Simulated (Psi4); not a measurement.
# UM06-L/aug-cc-pVDZ run of C2H2NO (SMILES [N]=CC=O)

What is the vertical doublet–quartet gap of C2H2NO at UM06-L/aug-cc-pVDZ? 

Program for the calculation: Psi4 1.11.

3 further runs of the same task are left out: 1 that didn't finish, 2 set aside as unsound or not needed.

## (1) Starting point

C2H2NO: 6 atoms, total charge 0, spin state doublet. SMILES: `[N]=CC=O`. Geometry: relaxed at GFN2-xTB.

Bond lengths: N1–C2 1.218 Å, C2–C3 1.521 Å, C3–O4 1.190 Å, C2–H5 1.096 Å, C3–H6 1.100 Å. Angles: N1–C2–C3 124.5°, C2–C3–O4 123.6°, N1–C2–H5 124.7°, C3–C2–H5 110.8°, C2–C3–H6 112.4°, O4–C3–H6 124.0°.

## (2) Energy and gradient at UM06-L/aug-cc-pVDZ

The input, input.in:

```
memory 1600 mb

molecule geom {
  0 2
  N
  C 1 1.217758
  C 2 1.521129 1 124.52389
  O 3 1.189939 2 123.59581 1 -179.13761
  H 2 1.096423 1 124.72574 3 -179.84249
  H 3 1.100416 4 123.97178 2 -179.971
  symmetry c1
}

set {
  basis aug-cc-pVDZ
  reference uks
  puream true
  e_convergence 1e-09
  d_convergence 1e-08
  scf_type pk
  dft_radial_points 99
  dft_spherical_points 590
  maxiter 200
}

energy_value, wavefunction = gradient("m06-l", return_wfn=True)
oeprop(wavefunction, "QUADRUPOLE", "MULLIKEN_CHARGES", "LOWDIN_CHARGES")
print_variables()
```

The run is started by

```
psi4 input.in input.out -n 1
```

input.out, shortened:

```text
[...]
  Running in c1 symmetry.
[...]
  Nuclear repulsion =   96.183277031434059
[...]
  Multiplicity = 2
[...]
  Nalpha       = 15
  Nbeta        = 14
[...]
    Number of basis functions: 110
[...]
   @UKS iter   1:  -207.08593104713839   -4.66675e-01   5.83870e-03 DIIS/ADIIS
[...]
   @UKS iter  15:  -207.30367873087818   -2.16858e-11   9.64049e-09 DIIS
[...]
   @S^2 Observed:                7.619892295E-01
[...]
    Orbital Energies [Eh]
    ---------------------
    Alpha Occupied:
       1A    -19.030551     2A    -14.242732     3A    -10.189145
       4A    -10.126021     5A     -1.076091     6A     -0.922475
       7A     -0.670326     8A     -0.564900     9A     -0.467753
      10A     -0.451034    11A     -0.420206    12A     -0.375712
      13A     -0.349826    14A     -0.295390    15A     -0.235614
    Alpha Virtual:
      16A     -0.128990    17A     -0.007325    18A     -0.005058
      19A     -0.000401    20A      0.028580    21A      0.043076
      22A      0.056985    23A      0.069925    24A      0.077484
      25A      0.091846    26A      0.104474    27A      0.135310
[...]
  @UKS Final Energy:  -207.30367873087818
   => Energetics <=
    Nuclear Repulsion Energy =             96.1832770314340593
    One-Electron Energy =                -470.9628420578850978
    Two-Electron Energy =                 194.4669283836517764
    DFT Exchange-Correlation Energy =     -26.9910420880788848
    Empirical Dispersion Energy =           0.0000000000000000
    VV10 Nonlocal Energy =                  0.0000000000000000
    Total Energy =                       -207.3036787308781754
[...]
  -Total Gradient:
     Atom            X                  Y                   Z
    ------   -----------------  -----------------  -----------------
       1       -0.000052998564     0.001829645420     0.045546112009
       2        0.000084417008    -0.000850563497    -0.049450894641
       3       -0.000297431671     0.002949327253     0.024201338697
       4        0.000259912485    -0.003094438408    -0.021443131266
       5        0.000053874402    -0.009728059552    -0.001122456652
       6       -0.000045441372     0.008895432895     0.002267187997
[...]
 Multipole Moments:
 ------------------------------------------------------------------------------------
     Multipole            Electronic (a.u.)      Nuclear  (a.u.)        Total (a.u.)
 ------------------------------------------------------------------------------------
 L = 1.  Multiply by 2.5417464519 to convert [e a0] to [Debye]
 Dipole X            :         -0.0089143            0.0191022            0.0101880
 Dipole Y            :         -0.0199720            0.0075976           -0.0123744
 Dipole Z            :          0.1744449           -0.0601628            0.1142821
 Magnitude           :                                                    0.1154007
 L = 2.  Multiply by 1.3450342976 to convert [e a0^2] to [Debye ang]
 Quadrupole XX       :        -16.2893150            0.0057705          -16.2835445
 Quadrupole XY       :         -0.1715127            0.1567239           -0.0147889
[...]
  Mulliken Charges: (a.u.)
   Center  Symbol    Alpha    Beta     Spin     Total
       1     N     4.12211  3.14099  0.98112 -0.26309
       2     C     2.74443  3.01004 -0.26561  0.24553
       3     C     2.79420  2.68244  0.11176  0.52336
       4     O     4.19903  4.17903  0.02000 -0.37805
       5     H     0.58811  0.46537  0.12274 -0.05348
       6     H     0.55213  0.52213  0.03000 -0.07425
   Total alpha = 15.00000, Total beta = 14.00000, Total charge = -0.00000
  Lowdin Charges: (a.u.)
   Center  Symbol    Alpha    Beta     Spin     Total
[...]
```

Wall time 64 s (1 thread of Intel Xeon 6975P-C (Granite Rapids), shared host); peak memory 0.54 GiB.

## (3) The quartet: a single-point energy at UM06-L/aug-cc-pVDZ

The input, c2h2no.py:

```python
import psi4

psi4.set_memory(1600000000)
psi4.set_num_threads(1)
psi4.set_output_file('output.dat', False)

geom = psi4.geometry("""
0 4
N     -1.294100     0.916140    -0.771850
C     -0.224680     0.687070    -0.236310
C      0.226200    -0.686780     0.236000
O      1.269530    -0.889420     0.771120
H      0.542970     1.441260    -0.026420
H     -0.519920    -1.468270     0.027450
symmetry c1
no_reorient
no_com
""")

psi4.set_options({
    'basis': 'aug-cc-pVDZ',
    'reference': 'uks',
    'puream': True,
    'e_convergence': 1e-09,
    'd_convergence': 1e-08,
    'scf_type': 'pk',
    'dft_radial_points': 99,
    'dft_spherical_points': 590,
    'maxiter': 200,
})

e = psi4.energy('m06-l')
print(f'm06-l energy: {e:.10f} Eh')
```

The run is started by

```
python c2h2no.py
```

output.dat, shortened:

```text
[...]
  Running in c1 symmetry.
[...]
  Nuclear repulsion =   96.183283469414661
[...]
  Multiplicity = 4
[...]
  Nalpha       = 16
  Nbeta        = 13
[...]
    Number of basis functions: 110
[...]
   @UKS iter   1:  -206.93179160178343   -3.12536e-01   6.05099e-03 ADIIS/DIIS
[...]
   @UKS iter  15:  -207.18530420145495   -1.55751e-11   8.13662e-09 DIIS
[...]
   @S^2 Observed:                3.774580458E+00
[...]
    Orbital Energies [Eh]
    ---------------------
    Alpha Occupied:
       1A    -19.096912     2A    -14.218462     3A    -10.155579
       4A    -10.128430     5A     -1.144324     6A     -0.920419
       7A     -0.681512     8A     -0.584342     9A     -0.503527
      10A     -0.485092    11A     -0.460128    12A     -0.377168
      13A     -0.354290    14A     -0.351596    15A     -0.242329
      16A     -0.159987
    Alpha Virtual:
      17A     -0.013893    18A     -0.012776    19A     -0.005219
      20A      0.023783    21A      0.038760    22A      0.053254
      23A      0.063938    24A      0.074322    25A      0.090518
[...]
  @UKS Final Energy:  -207.18530420145495
   => Energetics <=
    Nuclear Repulsion Energy =             96.1832834694146612
    One-Electron Energy =                -470.7125140825297649
    Two-Electron Energy =                 194.3447007552782111
    DFT Exchange-Correlation Energy =     -27.0007743436180760
    Empirical Dispersion Energy =           0.0000000000000000
    VV10 Nonlocal Energy =                  0.0000000000000000
    Total Energy =                       -207.1853042014549544
[...]
 Multipole Moments:
 ------------------------------------------------------------------------------------
     Multipole            Electronic (a.u.)      Nuclear  (a.u.)        Total (a.u.)
 ------------------------------------------------------------------------------------
 L = 1.  Multiply by 2.5417464519 to convert [e a0] to [Debye]
 Dipole X            :         -1.6832689            2.1348425            0.4515736
 Dipole Y            :          0.9672828           -1.3750592           -0.4077764
 Dipole Z            :         -1.1659770            1.4459806            0.2800036
 Magnitude           :                                                    0.6697778
[...]
```

On the terminal:

```text
m06-l energy: -207.1853042015 Eh
```

Wall time 54 s (1 thread of Intel Xeon 6975P-C (Granite Rapids), shared host); peak memory 0.55 GiB.

## (4) Results

At UM06-L/aug-cc-pVDZ:

| quantity | value |
| --- | --- |
| doublet: total energy | -207.30368 Eh |
| doublet: dipole moment | 0.29 D |
| doublet: HOMO energy (highest over α and β) | -6.41 eV |
| doublet: LUMO energy (lowest over α and β) | -4.18 eV |
| doublet: ⟨S²⟩ | 0.762 |
| doublet: largest force on an atom | 2.543 eV/Å |
| quartet: total energy | -207.18530 Eh |
| quartet: dipole moment | 1.70 D |
| quartet: HOMO energy (highest over α and β) | -4.35 eV |
| quartet: ⟨S²⟩ | 3.775 |
| vertical energy of the quartet above the doublet | 3.221 eV |

At this shape the quartet lies 3.22 eV (311 kJ/mol) above the doublet. The largest force (doublet) is 2.54 eV/Å: the shape isn't a stationary point for this species at this level.
